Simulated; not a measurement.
# One elementary step

Start structure (SiNH₆F, closed shell), relaxed at PBE0-D4/def2-TZVP:

```csv
atom,x (Å),y (Å),z (Å)
Si1,-0.5136,-0.7820,-0.0411
H2,0.8749,-1.0968,0.4675
H3,-0.8529,-1.8692,-0.9902
H4,-1.3883,-0.8068,1.1554
N5,-0.6557,0.7157,-0.8537
H6,1.6110,0.3114,1.0722
F7,1.7507,1.1791,1.3763
H8,-0.3910,0.7799,-1.8233
H9,-0.4350,1.5688,-0.3632
```

The step: SiNH₅ ([NH2][SiH3]) + HF → SiNH₄F ([NH2][SiH2][F]) + H₂; bonds formed: Si1–F7, H2–H6; bonds broken: Si1–H2, H6–F7. Basis: def2-TZVPP and def2-QZVPP; cores frozen in the correlated methods. Extrapolation: Hartree–Fock as exp(−7.88 √X), correlation as X^−2.97. Energies below are by CCSD(T) at an estimated basis limit (MP2 extrapolated from triple and quadruple zeta, plus CCSD(T) − MP2 in triple zeta).

Q: What are the electronic barrier and the energy of the step, from the start structure to the end structure? (To be estimated.)

A: By the calculation: Barrier 118.5 kJ/mol; step energy -129.0 kJ/mol (downhill); reverse barrier, their difference, 247.6 kJ/mol. Barrier and step energy count from the start structure, the reverse barrier from the end structure.

The saddle point: One imaginary mode of 1037i cm⁻¹.
```tsv
pair	start (Å)	saddle (Å)	end (Å)
Si1–F7	3.31	1.97	1.61
H2–H6	1.70	0.97	0.75
Si1–H2	1.51	1.70	3.98
H6–F7	0.93	1.20	2.72
```

Zero-point energy (harmonic, PBE0-D4): ZPE is 163.2 kJ/mol at the start and 160.0 kJ/mol at the saddle, so the barrier goes from 118.5 to 115.2 kJ/mol.

The T1 diagnostic stays at or below 0.013.

Labels in which every atom is bracketed show which atoms are joined, not bond orders.

For scale, one of the runs: CCSD(T)/def2-TZVPP, 188 basis functions, launched by `dft run in.yaml --threads 2 --pin off --events-out ev --progress --plain --max-ram 4352MiB`. The run took 49 s on 2 CPU threads of an Arm Neoverse V1 (shared host), with 2 GiB of host memory at its peak.
